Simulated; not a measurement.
Job for the program: U-PBE/cc-pVTZ on LiH, a point of a bond scan (R = 4.295 Å).

Input:
```yaml
crystal:
  periodic: [false, false, false]
  atoms:
    - {symbol: Li, position_ang: [-0.00000000, -0.00000000, -0.39767504]}
    - {symbol: H, position_ang: [0.00000000, 0.00000000, 3.89721539]}
basis:
  gaussian:
    orbitals: cc-pVTZ
hamiltonian:
  xc: {name: PBE}
magnetization: {spin_polarized: true, initial_magnetization: 0}
```

Give the final energy of this run.

-7.9635 hartree. Its determinant has ⟨S²⟩ = 0.80, a mixture of spin states.
